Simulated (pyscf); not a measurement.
Thermochemistry of product channels of `[SH][Zn][SH]` + `[CH3]` [doublet] on the doublet surface, in eV, from CCSD(T)/def2-TZVPP + ΔMP2(QZVPP) energies (ideal gas, 1 atm, RRHO with modes under 100 cm⁻¹ raised to 100, one conformer, R ln 2 for chiral ones without a mode under 150 cm⁻¹). Optimised with ωB97X-D3(BJ)/def2-SVP in PySCF. MP2 and CC: frozen core, UHF for open shells. ΔMP2 is the change of the MP2 total energy from the triple- to the quadruple-zeta basis.

```
products                               ΔE  ΔH(298 K)  ΔG(298 K)  ΔG(1200 K)
----------------------------------  -----  ---------  ---------  ----------
`[SH][S][Zn]` [doublet] + `[CH4]`   +0.20      +0.39      +0.43       +0.67
`[CH3][SH]` + `[SH][Zn]` [doublet]  +0.39      +0.53      +0.51       +0.55
`[S][Zn][SH]` [doublet] + `[CH4]`   -0.76      -0.59      -0.55       -0.30
```

These are energies of the channels, which say nothing of barriers. The CCSD(T) − MP2 part came from the unnamed code, without density fitting, on the same reference. The frozen core leaves the outer d or s,p core shells of the metals and heavy elements correlated in the MP2 and CC values, and def2-TZVPP describes them poorly, which can shift differences by a few kcal/mol. Elements up to Kr have no core potential and no relativistic terms here.
